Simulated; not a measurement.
## Basis-set limit of YCNH$_{6}$O, singlet

```json
{"atom": "C", "x (Å)": "-1.4144", "y (Å)": "0.6609", "z (Å)": "1.1343"}
{"atom": "Y", "x (Å)": "0.2584", "y (Å)": "-0.4576", "z (Å)": "-0.1421"}
{"atom": "N", "x (Å)": "1.4825", "y (Å)": "0.7572", "z (Å)": "-1.4131"}
{"atom": "O", "x (Å)": "0.5217", "y (Å)": "-2.4602", "z (Å)": "-0.0689"}
{"atom": "H", "x (Å)": "-2.0268", "y (Å)": "0.0220", "z (Å)": "1.7980"}
{"atom": "H", "x (Å)": "-0.9793", "y (Å)": "1.4454", "z (Å)": "1.7874"}
{"atom": "H", "x (Å)": "-2.1354", "y (Å)": "1.2000", "z (Å)": "0.4857"}
{"atom": "H", "x (Å)": "2.2381", "y (Å)": "0.4692", "z (Å)": "-2.0346"}
{"atom": "H", "x (Å)": "1.4155", "y (Å)": "1.7710", "z (Å)": "-1.5170"}
{"atom": "H", "x (Å)": "0.6397", "y (Å)": "-3.4078", "z (Å)": "-0.0296"}
```

RHF determinant, valence electrons correlated, core potentials past Kr. Energies in eV.

| set | X | functions | Hartree–Fock | MP2 correlation | CCSD(T) correlation | time |
| --- | --- | --- | --- | --- | --- | --- |
| def2-TZVPP | 3 | 233 | -5679.8622 | -19.7532 | -21.1287 | 15 s on 1 × NVIDIA H100 80GB HBM3 with 1 thread of AMD EPYC 7R13 Processor (Zen 3), with other jobs on the host |
| def2-QZVPP | 4 | 432 | -5680.1835 | -21.1453 | -22.3989 | 21 s on 1 × NVIDIA H100 80GB HBM3 with 1 thread of AMD EPYC 7R13 Processor (Zen 3) (shared host) |

Hartree–Fock is taken to follow E(X) = E∞ + A·exp(−7.88·√X), correlation E(X) = E∞ + B·X^−2.97.

Cautions: no spin-orbit coupling; outer-core shells of the metal frozen.

**Question.** Work out the CCSD(T) energy at the limit, and how far the shortcut misses it that extrapolates MP2 and adds CCSD(T) minus MP2 from the smaller set.

**Answer.** Hartree–Fock: E∞ = E4 + 0.1377·(E4 − E3) = -5680.2278. Correlation: E∞ = E4 + 0.7407·(E4 − E3) = -23.3397 for CCSD(T) and -22.1764 for MP2. The limit is -5703.5675 eV, 0.985 eV below def2-QZVPP. The shortcut gives a correlation energy of -22.1764 + (-1.3755) = -23.5520, 212 meV lower than the direct value.

The exponents were fitted on light atoms, and def2 sets of heavy atoms don't grow evenly, so the limit is rough here.
